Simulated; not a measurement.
Z-matrix (Å, degrees):
```
C
C 1 1.517
H 1 1.094 2 111.3
H 1 1.092 2 110.9 3 119.8
H 1 1.092 2 111.4 3 -120.7
C 2 1.522 1 114.9 3 54.7
H 2 1.097 1 109.2 3 -65.7
H 2 1.095 1 110.0 3 177.7
S 6 1.826 2 113.3 1 63.6
C 6 1.519 2 111.5 1 -176.3
H 6 1.094 2 109.4 1 -55.5
H 9 1.341 6 97.7 2 -66.9
H 10 1.091 6 111.5 2 177.3
H 10 1.094 6 110.8 2 -62.2
H 10 1.093 6 110.0 2 57.0
```

Charge 0, multiplicity 1.

(1) List the PBE0/def2-TZVPP orbital energies in eV (the Gaussian-basis code of the program). (Best estimate.)

Answers

(1) Computed: Occupied: -2422.06, -279.20, -278.21, -278.08, -277.91, -217.39, -161.25, -161.16, -161.01, -23.23, -20.89, -19.70, -17.83, -15.88, -13.48, -12.68, -12.22, -11.95, -10.67, -10.43, -9.90, -9.65, -9.54, -8.86, -6.72. Lowest empty: 0.61, 1.44, 1.73, 2.00, 2.21, 2.83, 3.19, 3.26.
